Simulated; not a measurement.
Born–Oppenheimer molecular dynamics of C2H7B (10 atoms, charge 0, multiplicity 1). It starts from a relaxed structure.

The calculation used RHF/def2-SVP.

```
ensemble                      : NVE (velocity Verlet)
time step                     : 0.5 fs
steps asked                   : 250
starting velocities drawn for : 500 K
masses                        : H 3.016 u
seed                          : 606760
```

First frame:

```xyz
10
Properties=species:S:1:pos:R:3
B 0.000 -0.086 -0.059
H -0.002 -0.268 1.135
C 1.391 0.081 -0.788
H 1.786 -0.935 -0.928
H 1.328 0.540 -1.777
H 2.130 0.613 -0.186
C -1.389 -0.030 -0.807
H -2.118 -0.739 -0.407
H -1.803 0.971 -0.615
H -1.323 -0.149 -1.891
```

Problem. What does the run give?

Solution. All steps were run.

```json
{
 "steps done": "250",
 "time covered": "125 fs",
 "mean temperature over the second half": "274 K",
 "spread of the potential energy over the second half": "4.4 meV per atom",
 "mean potential energy of the second half above the start": "23.4 meV per atom"
}
```

The conserved energy stayed within 0.15 meV per atom of its start (net change 0.05 meV per atom), so the integration is sound. Over the second half the temperature averaged 0.55 of the 500 K drawn at the start: a run that starts near a minimum puts about half its kinetic energy into the potential. A run of 0.12 ps of so small a system gives no equilibrium averages.

Problem. What happens to the structure?

Solution. The same pairs are bonded in the first frame and the last. Pairs count as bonded within 1.25 times the sum of covalent radii (0.12 Å more for H–H). The details hang on the random start.

Problem. How do temperature and energy run in time?

Solution. 
```csv
time (fs),T (K),potential energy less start (eV),conserved less start (meV/atom)
0,500,0.000,0.00
6,270,0.239,0.09
12,176,0.336,0.13
18,297,0.210,0.05
24,314,0.193,0.05
30,289,0.219,0.11
36,286,0.222,0.08
42,234,0.276,0.06
48,233,0.278,0.10
54,374,0.131,0.09
60,251,0.258,0.10
66,228,0.282,0.09
72,269,0.240,0.08
78,240,0.269,0.10
84,274,0.235,0.10
90,347,0.159,0.06
96,249,0.261,0.08
102,231,0.279,0.12
108,378,0.127,0.05
114,292,0.216,0.06
120,230,0.280,0.12
```

The run took 3.9 min on 1 thread of Arm Neoverse V1 (shared host), peak memory 0.14 GiB.
